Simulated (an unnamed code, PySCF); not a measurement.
Species: cyclobutene, C4H6 (charge 0, singlet). SMILES: C1CC=C1
Structure (B3LYP-D3(BJ)/def2-TZVP (unnamed code) minimum search):
```xyz
10

C     -0.0017    -0.6657     0.8139
C     -0.0072     0.6693     0.8108
C      0.0071    -0.7863    -0.6967
C      0.0006     0.7832    -0.7003
H     -0.0030    -1.4081     1.6015
H     -0.0146     1.4154     1.5951
H     -0.8760    -1.2487    -1.1428
H      0.8987    -1.2414    -1.1331
H      0.8885     1.2436    -1.1388
H     -0.8862     1.2362    -1.1485
```
Charge 0, spin multiplicity 1.


Property: enthalpy of formation at 298 K (from the atomisation energy, B3LYP-D3(BJ)/def2-TZVP harmonic zero-point and thermal terms from PySCF, and the atoms' enthalpies of formation in the G2/97 table; no spin-orbit terms, and no core term in the frozen-core levels), in kcal/mol. Valence correlation only, unless marked. Open shells are spin-unrestricted. No spin-orbit coupling. No relativistic terms. The coupled-cluster limit lacks core correlation, which all-electron functionals hold. CBS(X,Y): correlation extrapolated as X^-3; Hartree-Fock from the larger set. The bracket is a focal-point correction in the basis named.

```json
[
 {"level": "r2SCAN0/def2-TZVPD", "program": "unnamed code", "enthalpy of formation at 298 K (kcal/mol)": "49.9", "minus last row": "9.3"},
 {"level": "HSE06-D4/def2-TZVPD", "program": "unnamed code + dftd4", "enthalpy of formation at 298 K (kcal/mol)": "27.2", "minus last row": "-13.4"},
 {"level": "CAM-B3LYP/def2-TZVPD", "program": "unnamed code", "enthalpy of formation at 298 K (kcal/mol)": "40.3", "minus last row": "-0.3"},
 {"level": "B2GP-PLYP-D3(BJ)/def2-TZVPD", "program": "unnamed code + dftd3", "enthalpy of formation at 298 K (kcal/mol)": "51.0", "minus last row": "10.4"},
 {"level": "B2PLYP-D4/def2-TZVPD", "program": "unnamed code + dftd4", "enthalpy of formation at 298 K (kcal/mol)": "48.8", "minus last row": "8.2"},
 {"level": "CCSD/aug-cc-pVDZ", "program": "unnamed code", "enthalpy of formation at 298 K (kcal/mol)": "117.7", "minus last row": "77.1"},
 {"level": "RI-MP2/CBS(cc-pVTZ,cc-pVQZ)+[CCSD(T)-MP2]/cc-pVTZ", "program": "unnamed code", "enthalpy of formation at 298 K (kcal/mol)": "40.6", "minus last row": "0.0"}
]
```
